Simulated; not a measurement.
Structure relaxation of YMg₃

The calculation used an electronic-structure code, DFT PBE, scalar-relativistic, plane waves, PAW. Cutoff 420 eV, Γ-centred k mesh, Gaussian smearing, no spin polarisation in the final step.

The start puts YMg₃ on the A15 structure type (Pm-3n, No. 223), with Y in place of Si, Mg in place of Cr, at a guessed volume.

```yaml
crystal:
  lattice:
    - [5.83024, 0.00000, 0.00000]
    - [0.00000, 5.83024, 0.00000]
    - [0.00000, 0.00000, 5.83024]
  atoms:
    - { symbol: Y, position: [0.00000, 0.00000, 0.00000] }
    - { symbol: Y, position: [0.50000, 0.50000, 0.50000] }
    - { symbol: Mg, position: [0.00000, 0.50000, 0.25000] }
    - { symbol: Mg, position: [0.00000, 0.50000, 0.75000] }
    - { symbol: Mg, position: [0.25000, 0.00000, 0.50000] }
    - { symbol: Mg, position: [0.75000, 0.00000, 0.50000] }
    - { symbol: Mg, position: [0.50000, 0.75000, 0.00000] }
    - { symbol: Mg, position: [0.50000, 0.25000, 0.00000] }
```

Cell and atoms relax at zero pressure; the relaxation can't lower the symmetry of the start.

Formation energies are uncorrected and refer to the elements' standard structures at the same level.

Q: Which crystal results?

A: It keeps Pm-3n (No. 223). The result has the A15 structure. Conventional cell: a = 5.932 Å. Y is coordinated by 12 Mg at 3.32 Å; Mg has 2 Mg at 2.97 Å, 4 Y at 3.32 Å and 8 Mg at 3.63 Å.

```cif
data_structure
_symmetry_space_group_name_H-M 'Pm-3n'
_symmetry_Int_Tables_number 223
_cell_length_a 5.9321
_cell_length_b 5.9321
_cell_length_c 5.9321
_cell_angle_alpha 90.000
_cell_angle_beta 90.000
_cell_angle_gamma 90.000
_cell_volume 208.75
loop_
_atom_site_label
_atom_site_type_symbol
_atom_site_symmetry_multiplicity
_atom_site_Wyckoff_symbol
_atom_site_fract_x
_atom_site_fract_y
_atom_site_fract_z
_atom_site_occupancy
Y1 Y 2 a 0.00000 0.00000 0.00000 1
Mg1 Mg 6 c 0.00000 0.50000 0.25000 1
```

Q: What are its volume, energy, density and gap?

A: The volume per atom is 26.09 Å³, the density is 2.57 g/cm³ and the energy over the elements is 0.08 eV/atom. The gap on the 6×6×6 mesh is 0 eV (a metal).

The final run used a 6×6×6 mesh on its 8-atom cell and 0.10 eV smearing. For metals, differences of a few meV/atom aren't resolved. A later test with randomly moved atoms lowered the energy by 61 meV/atom on a coarse mesh, so it isn't stable against such moves and is likely a saddle point held by symmetry. 

Cost: 5 runs of about 7.9 core-minutes in all, on Intel Xeon Platinum 8375C (Ice Lake) (shared hosts).